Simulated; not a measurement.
A run for the program: R-r2SCAN/def2-TZVPPD on PH3 (SMILES P) with ghost functions, monomers drawn apart or pushed together. Files ending in .json are basis or fitting sets from the Basis Set Exchange.

Input:
```yaml
crystal:
  periodic: [false, false, false]
  atoms:
    - {symbol: P, position_ang: [0.14325502, 0.34214843, 2.23757354]}
    - {symbol: H, position_ang: [-0.17406522, -0.27590990, 3.46833220]}
    - {symbol: H, position_ang: [1.52882278, 0.07057864, 2.30013949]}
    - {symbol: H, position_ang: [0.23577550, 1.65172744, 2.76090090]}
basis:
  gaussian:
    orbitals: def2-TZVPPD.json
    ghost_atoms:
      - {symbol: F, position_ang: [-1.44370064, -0.22894985, -0.24384746]}
      - {symbol: H, position_ang: [-0.94647269, -0.05062702, 0.53323070]}
hamiltonian:
  xc: {name: r2SCAN}
scf: {lower_state_search: off}
```

Problem. Give the final energy of this run.

Solution. -343.1204 hartree.
